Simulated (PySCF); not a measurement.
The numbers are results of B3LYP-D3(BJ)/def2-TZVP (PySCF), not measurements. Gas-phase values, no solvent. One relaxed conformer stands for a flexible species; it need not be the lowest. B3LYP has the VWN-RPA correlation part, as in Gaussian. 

Reference species (SMILES): `CCC=O` (C–C–C–O torsion 124°) (neutral, multiplicity 1).

```json
{
  "HOMO": "-7.17 eV"
}
```

Changed species: `C/C=C\O` (C–C–O–H torsion 180°).

### Question
Predict the effect on the HOMO.

### Answer
the HOMO increases by 1.04 eV, to -6.13 eV.
